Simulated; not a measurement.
C4H4O2 (`C=C1CC(=O)O1`), charge 0, multiplicity 1.

(1) Give a relaxed structure at PBE0-D4/def2-TZVP. (An estimate is asked.)

Results:

(1) The calculation gave: 
```xyz
10

C     0.457   -0.253   -1.703
C    -0.022   -0.090   -0.490
C     0.450    0.214    0.900
C    -1.031    0.100    1.219
O    -1.759    0.182    2.142
O    -1.363   -0.175   -0.097
H     1.520   -0.163   -1.879
H    -0.196   -0.479   -2.536
H     1.072   -0.542    1.380
H     0.871    1.206    1.065
```
Point group Cs.
This is one stationary point; other conformers may exist.

Wall-clock time of a run on this molecule: PBE0-D4/def2-TZVP vibrational analysis, 2.5 min. It ran on 4 threads of Arm Neoverse V1. Shared host; development build.
